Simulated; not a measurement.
The input, for the program:

```yaml
crystal:
  periodic: [false, false, false]
  atoms:
    - {symbol: Ge, position_ang: [-0.060841, -0.000045, 1.221717]}
    - {symbol: As, position_ang: [0.066843, 0.000240, -1.195312]}
    - {symbol: H, position_ang: [0.677902, 1.250767, 1.760825]}
    - {symbol: H, position_ang: [0.674814, -1.253239, 1.759897]}
    - {symbol: H, position_ang: [-0.961710, -1.108698, -1.358010]}
    - {symbol: H, position_ang: [-0.974884, 1.096560, -1.359962]}
basis:
  gaussian: {orbitals: cc-pVDZ}
magnetization: {spin_polarized: false, initial_magnetization: 3}
hamiltonian: {pseudopotentials: {relativity: scalar}}
correlation: {method: ccsd_t, electrons: outside_noble_gas}
scf: {lower_state_search: off}
output: {forces: true}
```

```sh
$ dft run in.yaml --threads 1 --pin off --events-out ev --progress --plain --max-ram 2393MiB
```

(1) Roughly how long does this take on 1 thread of Intel Xeon, shared host, and how much host memory?

```
these checks for a lower state are left out or cut short: starts, cluster_reference, orbital_swaps, neighbouring_geometries, increment
830 factors; integrals over basis functions are off by at most 1.0e-3 eV
mean field evaluation 1: about -118316.8797 eV, gradient 1.1e1 eV
mean field evaluation 2: about -118316.8835 eV, gradient 1.1e1 eV
mean field evaluation 4: about -118318.1663 eV, gradient 1.8e0 eV
mean field evaluation 8: about -118318.2512 eV, gradient 9.8e-2 eV
mean field -118318.25146548 eV, -4348.1155423651 hartree, gradient 2.3e-6 eV, S^2 3.750000; 0 other end points of the search recorded, 0 dependent functions left out
28 core orbitals not correlated: weight in the atoms' cores, before any rotation towards them, 0.999 or more for the frozen orbitals, at most 0.000 for the correlated occupied ones
reference -118318.25146548 eV, -4348.1155423651 hartree; 8, 5 occupied and 38, 41 virtual orbitals, 830 factors
second order -5.05562907 eV of doubles, -0.07491965 eV of singles
cycle   1  -5.96552012 eV  change   -8.3e-1 eV  update   7.5e-2
cycle   2  -6.28489768 eV  change   -3.2e-1 eV  update   3.1e-2
cycle   3  -6.30957837 eV  change   -2.5e-2 eV  update   1.3e-2
cycle   4  -6.31035708 eV  change   -7.8e-4 eV  update   7.8e-3
cycle   5  -6.31188687 eV  change   -1.5e-3 eV  update   5.2e-3
cycle   6  -6.31349132 eV  change   -1.6e-3 eV  update   3.0e-3
cycle   7  -6.31463173 eV  change   -1.1e-3 eV  update   1.6e-3
cycle   8  -6.31475941 eV  change   -1.3e-4 eV  update   9.2e-4
cycle   9  -6.31454490 eV  change    2.1e-4 eV  update   5.4e-4
cycle  10  -6.31475186 eV  change   -2.1e-4 eV  update   3.0e-4
cycle  11  -6.31480201 eV  change   -5.0e-5 eV  update   1.4e-4
cycle  12  -6.31481409 eV  change   -1.2e-5 eV  update   5.8e-5
cycle  13  -6.31477526 eV  change    3.9e-5 eV  update   2.5e-5
cycle  14  -6.31476694 eV  change    8.3e-6 eV  update   1.4e-5
cycle  15  -6.31476804 eV  change   -1.1e-6 eV  update   1.0e-5
cycle  16  -6.31477080 eV  change   -2.8e-6 eV  update   7.9e-6
cycle  17  -6.31477081 eV  change   -8.1e-9 eV  update   6.2e-6
cycle  18  -6.31476796 eV  change    2.9e-6 eV  update   4.4e-6
cycle  19  -6.31476734 eV  change    6.1e-7 eV  update   2.7e-6
cycle  20  -6.31476857 eV  change   -1.2e-6 eV  update   1.4e-6
cycle  21  -6.31476898 eV  change   -4.1e-7 eV  update   7.4e-7
cycle  22  -6.31476900 eV  change   -2.0e-8 eV  update   4.1e-7
perturbative correction -0.16672920 eV, -0.0061271852 hartree
the calculation of the forces begins
Total energy: -118324.73296368 eV, -4348.3537330308 hartree
Relativity: scalar
Atom 0 at    -0.060841    -0.000045     1.221717 Å, force     0.548789    -0.007628     6.228227 eV/Å
Atom 1 at     0.066843     0.000240    -1.195312 Å, force    -0.259156     0.006220    -5.758626 eV/Å
Atom 2 at     0.677902     1.250767     1.760825 Å, force    -0.297867     0.260633    -0.058142 eV/Å
Atom 3 at     0.674814    -1.253239     1.759897 Å, force    -0.300170    -0.260590    -0.052860 eV/Å
Atom 4 at    -0.961710    -1.108698    -1.358010 Å, force     0.154876    -0.015605    -0.173694 eV/Å
Atom 5 at    -0.974884     1.096560    -1.359962 Å, force     0.153527     0.016969    -0.184905 eV/Å
Dipole moment:    -0.010208     0.000106    -0.416241 e Å
Checks for a lower state left out: starts, cluster_reference, orbital_swaps, neighbouring_geometries, increment
```

Forces (eV/Å):
```
Ge   0.549 -0.008  6.228
As  -0.259  0.006 -5.759
H   -0.298  0.261 -0.058
H   -0.300 -0.261 -0.053
H    0.155 -0.016 -0.174
H    0.154  0.017 -0.185
```

## Answers

(1) 32 s wall and 0.28 GiB.
